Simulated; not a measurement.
The gradient vanishes at this geometry of CH3O.

```xyz
5

C     -0.4366    -0.0761     0.0000
O      0.7106     0.6688     0.0000
H     -1.3515     0.4927     0.0000
H     -0.3887    -1.1552     0.0000
H      1.4662     0.0699     0.0000
```
Charge 0, spin multiplicity 2.

Problem. A frequency calculation with frozen-core CCSD(T)/def2-TZVP, unrestricted follows. What does it show?

Solution. First-order saddle, 455i cm⁻¹. Vibrational wavenumbers (cm⁻¹): 455i, 398, 1052, 1211, 1372, 1497, 3180, 3329, 3824. The lowest imaginary mode moves mainly H4, H3. Stepping along it and relaxing lowers the energy by 0.018 eV: the bonds are kept (that point against this one: another conformation, H–C–O–H torsions 25/175° against 0/180°), and the point group is then C1 (minimum). At the final point <S²> of the reference = 0.76.
